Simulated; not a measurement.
Candidates: stishovite (SiO2), rutile TiO2, corundum (α-Al2O3), hematite (α-Fe2O3), antiferromagnetic (type II) rock-salt NiO. Level: PBE (plane waves, PAW).

The program's runs of these crystals have no spin polarisation, but for hematite (α-Fe2O3), antiferromagnetic (type II) rock-salt NiO.

Density-functional runs with spin start from opposed moments for hematite (α-Fe2O3), opposed moments for antiferromagnetic (type II) rock-salt NiO.

Density-functional gaps are differences of (generalised) Kohn–Sham levels.

Measured gaps can lie in another order.

Cells: PBE at the measured cell for 3 of them, at the measured cell (atoms relaxed with PBEsol) for 2 of them. The program's density-functional and Hartree–Fock values are scalar-relativistic unless marked +SOC, with PAW data made under PBE.

Q: Which of them have a computed band gap between 1.4 and 5.9 eV?

A: stishovite (SiO2), rutile TiO2. The values: stishovite (SiO2) 5.62 eV; rutile TiO2 1.90 eV; corundum (α-Al2O3) 6.25 eV; hematite (α-Fe2O3) 0.60 eV; antiferromagnetic (type II) rock-salt NiO 0.94 eV.
